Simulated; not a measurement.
Born–Oppenheimer molecular dynamics of CHF3 + HCN (or HNC) (8 atoms, charge 0, multiplicity 1). It starts from a relaxed structure.

These are results of an electronic-structure code, UKS revPBE-D4/STO-3G, not measurements.

```json
{
  "ensemble": "NVT, Langevin thermostat",
  "time step": "0.25 fs",
  "steps asked": "400",
  "set temperature": "2000 K",
  "friction": "0.02 /fs",
  "seed": "953086"
}
```

First frame:

```xyz
8
Properties=species:S:1:pos:R:3
C 0.149 0.167 -1.944
N -0.993 -0.227 -1.854
H 1.159 0.527 -2.179
F 0.924 0.289 0.282
C -0.122 -0.112 1.172
F 0.339 -1.210 1.932
F -0.406 0.967 2.038
H -1.051 -0.400 0.553
```

Task: How far do the bonds stretch over the last three quarters of this one trajectory? (Pairs bonded in most of those frames.)

Result: 
```json
{"bond": "C1–N2", "mean (Å)": "1.222", "spread (Å)": "0.031", "shortest": "1.15", "longest": "1.28"}
{"bond": "C1–H3", "mean (Å)": "1.114", "spread (Å)": "0.036", "shortest": "1.05", "longest": "1.20"}
{"bond": "F4–C5", "mean (Å)": "1.443", "spread (Å)": "0.044", "shortest": "1.35", "longest": "1.52"}
{"bond": "C5–F6", "mean (Å)": "1.446", "spread (Å)": "0.083", "shortest": "1.29", "longest": "1.57"}
{"bond": "C5–F7", "mean (Å)": "1.443", "spread (Å)": "0.082", "shortest": "1.30", "longest": "1.57"}
{"bond": "C5–H8", "mean (Å)": "1.165", "spread (Å)": "0.054", "shortest": "1.07", "longest": "1.29"}
```

Mean temperature of the second half: 2115 K. A run of 0.1 ps of so small a system gives no equilibrium averages. Limits of this set-up: minimal basis.

The run took 25 min on 1 thread of Arm Neoverse N1 (shared host), peak memory 0.11 GiB.
